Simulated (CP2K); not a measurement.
# PM3 run of C2H6B (SMILES [CH2]BC)

Aim: the energy difference between two shapes of C2H6B at PM3, from 2 runs. 

The results are computed with CP2K 2026.2.

1 further run of the same task is left out (it didn't finish).

## Step 1: The molecule

C2H6B: 9 atoms, total charge 0, spin state doublet. As SMILES, `[CH2]BC`. Geometry: relaxed at PBE0-D4/def2-TZVP. This is one conformer, not always the lowest.

Bond lengths: C1–B2 1.531 Å, B2–C3 1.561 Å, C1–H4 1.088 Å, C1–H5 1.087 Å, B2–H6 1.202 Å, C3–H7 1.092 Å, C3–H8 1.097 Å, C3–H9 1.097 Å. Some angles: C1–B2–C3 122.9°, C1–B2–H6 118.3°, C3–B2–H6 118.8°, B2–C1–H4 122.7°, B2–C1–H5 123.3°, B2–C3–H7 115.2°, B2–C3–H8 109.8°, B2–C3–H9 110.0°, H4–C1–H5 113.9°, H7–C3–H8 108.4°.

## Step 2: The energy at PM3

gas.inp

```
&GLOBAL
  PROJECT gas
  RUN_TYPE ENERGY
  PRINT_LEVEL MEDIUM
&END GLOBAL
&FORCE_EVAL
  METHOD QUICKSTEP
  &DFT
    CHARGE 0
    MULTIPLICITY 2
    UNRESTRICTED_KOHN_SHAM T
    &QS
      METHOD PM3
      EPS_DEFAULT 1.0E-10
      &SE
        &COULOMB
          CUTOFF [angstrom] 50
          RC_RANGE [angstrom] 0
        &END COULOMB
        &EXCHANGE
          CUTOFF [angstrom] 50
          RC_RANGE [angstrom] 0
        &END EXCHANGE
      &END SE
    &END QS
    &POISSON
      PERIODIC NONE
      POISSON_SOLVER ANALYTIC
    &END POISSON
    &SCF
      SCF_GUESS ATOMIC
      EPS_SCF 1.0E-07
      MAX_SCF 40
      &OT ON
        MINIMIZER DIIS
        PRECONDITIONER FULL_ALL
      &END OT
      &OUTER_SCF
        EPS_SCF 1.0E-07
        MAX_SCF 5
      &END OUTER_SCF
    &END SCF
    &PRINT
      &MOMENTS
        PERIODIC F
        REFERENCE COM
        MAX_MOMENT 1
      &END MOMENTS
      &MO_CUBES
        NLUMO 5
        NHOMO -1
        WRITE_CUBE F
      &END MO_CUBES
      &HIRSHFELD OFF
      &END HIRSHFELD
    &END PRINT
  &END DFT
  &SUBSYS
    &CELL
      ABC [angstrom] 13 13.4 13.2
      PERIODIC NONE
    &END CELL
    &COORD
      C     -0.840100     0.743300    -1.023500
      B      0.191800     0.540800     0.089100
      C      0.525000    -0.860100     0.691800
      H     -1.406600    -0.078400    -1.457800
      H     -1.074500     1.714900    -1.450600
      H      0.769100     1.506600     0.513000
      H     -0.036500    -1.695300     0.267500
      H      1.596100    -1.069200     0.576400
      H      0.364200    -0.849200     1.777100
    &END COORD
    &TOPOLOGY
      &CENTER_COORDINATES
      &END CENTER_COORDINATES
    &END TOPOLOGY
  &END SUBSYS
&END FORCE_EVAL
```

Command:

```console
$ OMP_NUM_THREADS=1 cp2k.psmp -i gas.inp > gas.out 2>&1
```

Output:

```text
CP2K| version string:                                       CP2K version 2026.2
[...]
 GLOBAL| Method name                                                        CP2K
[...]
 GLOBAL| Run type                                                         ENERGY
[...]
                             - Atoms:                                          9
[...]
                             - Spherical basis functions:                     18
[...]
 Number of electrons:                                                          9
[...]
     1 OT DIIS     0.15E+00    0.0     0.20586438       -11.0599201774 -1.11E+01
[...]
     9 OT DIIS     0.15E+00    0.0     0.00000006       -14.1993551356 -8.61E-12
  *** SCF run converged in     9 steps ***
  Core-core repulsion energy [eV]:                            758.93034258315947
  Core Hamiltonian energy [eV]:                              -559.24575639019019
  Two-electron integral energy [eV]:                        -1172.13737860482433
  Electronic energy [eV]:                                   -1145.31444569260248
  Total energy [eV]:                                         -386.38410310944289
  Atomic reference energy [eV]:                               387.27122213216859
  Heat of formation [kcal/mol]:                                20.45745227699334
[...]
 SE_DIPOLE| Moment [Debye]          0.15586515       0.25498514       0.11807866
 SE_DIPOLE| Derivative [a.u.]       0.00000000       0.00000000       0.00000000
 *** WARNING in qs_scf_post_se.F:140 :: Printing of MO cube files not ***
 *** implemented for Semi-Empirical method.                           ***
 ENERGY| Total FORCE_EVAL ( QS ) energy [hartree]            -14.199355135565725
[...]
```

It took 0.99 s on 1 thread of Arm Neoverse V1, shared host.

## Step 3: The distorted shape at the same level

job.inp

```
&GLOBAL
  PROJECT job
  RUN_TYPE ENERGY
  PRINT_LEVEL MEDIUM
&END GLOBAL

&FORCE_EVAL
  METHOD QUICKSTEP
  &DFT
    MULTIPLICITY 2
    UKS T
    &QS
      METHOD PM3
      EPS_DEFAULT 1.0E-10
      &SE
        &COULOMB
          CUTOFF [angstrom] 50
          RC_RANGE [angstrom] 0
        &END COULOMB
        &EXCHANGE
          CUTOFF [angstrom] 50
          RC_RANGE [angstrom] 0
        &END EXCHANGE
      &END SE
    &END QS
    &POISSON
      PERIODIC NONE
      POISSON_SOLVER ANALYTIC
    &END POISSON
    &SCF
      SCF_GUESS ATOMIC
      EPS_SCF 1.0E-07
      MAX_SCF 40
      &OT
        MINIMIZER DIIS
        PRECONDITIONER FULL_ALL
      &END OT
      &OUTER_SCF
        EPS_SCF 1.0E-07
        MAX_SCF 5
      &END OUTER_SCF
    &END SCF
    &PRINT
      &MOMENTS
        PERIODIC F
        REFERENCE COM
        MAX_MOMENT 1
      &END MOMENTS
      &MO_CUBES
        NLUMO 5
        NHOMO -1
        WRITE_CUBE F
      &END MO_CUBES
      &HIRSHFELD OFF
      &END HIRSHFELD
    &END PRINT
  &END DFT
  &SUBSYS
    &CELL
      ABC 13 13.4 13.2
      PERIODIC NONE
    &END CELL
    &COORD
      C     -0.818201     0.738808    -1.030221
      B      0.167784     0.530586     0.112217
      C      0.576446    -0.823785     0.687513
      H     -1.427816    -0.099622    -1.456454
      H     -1.089371     1.757603    -1.468838
      H      0.794812     1.525991     0.498904
      H     -0.042867    -1.687396     0.251422
      H      1.585289    -1.056571     0.580083
      H      0.385566    -0.867255     1.780873
    &END COORD
    &TOPOLOGY
      &CENTER_COORDINATES
      &END CENTER_COORDINATES
    &END TOPOLOGY
  &END SUBSYS
&END FORCE_EVAL
```

Command:

```console
$ OMP_NUM_THREADS=1 cp2k.psmp -i job.inp -o job.out
```

Output:

```text
CP2K| version string:                                       CP2K version 2026.2
[...]
 GLOBAL| Method name                                                        CP2K
[...]
 GLOBAL| Run type                                                         ENERGY
[...]
                             - Atoms:                                          9
[...]
                             - Spherical basis functions:                     18
[...]
 Number of electrons:                                                          9
[...]
     1 OT DIIS     0.15E+00    0.0     0.20254805       -11.0821742603 -1.11E+01
[...]
     9 OT DIIS     0.15E+00    0.0     0.00000007       -14.1905572412 -1.12E-11
  *** SCF run converged in     9 steps ***
  Core-core repulsion energy [eV]:                            757.13496427998814
  Core Hamiltonian energy [eV]:                              -558.68532963763641
  Two-electron integral energy [eV]:                        -1169.18866974184380
  Electronic energy [eV]:                                   -1143.27966450855843
  Total energy [eV]:                                         -386.14470022857023
  Atomic reference energy [eV]:                               387.27122213216859
  Heat of formation [kcal/mol]:                                25.97821429986010
[...]
 SE_DIPOLE| Moment [Debye]          0.35569009       0.29145026      -0.05616803
 SE_DIPOLE| Derivative [a.u.]       0.00000000       0.00000000       0.00000000
 *** WARNING in qs_scf_post_se.F:140 :: Printing of MO cube files not ***
 *** implemented for Semi-Empirical method.                           ***
 ENERGY| Total FORCE_EVAL ( QS ) energy [hartree]            -14.190557241194213
[...]
```

Run time: 0.98 s. Hardware: 1 thread of Arm Neoverse V1, shared host.

## Step 4: Summary of results

At PM3:

| quantity | value |
| --- | --- |
| first shape: total energy | -14.19936 Eh |
| first shape: dipole moment | 0.32 D |
| first shape: heat of formation | 20.5 kcal/mol |
| distorted shape: total energy | -14.19056 Eh |
| distorted shape: dipole moment | 0.46 D |
| distorted shape: heat of formation | 26.0 kcal/mol |
| energy change with the atoms displaced | 0.239 eV |

**Reading.** With the atoms displaced the energy rises by 0.24 eV (23.1 kJ/mol). The first shape isn't relaxed at this level, so the change isn't measured from a minimum.
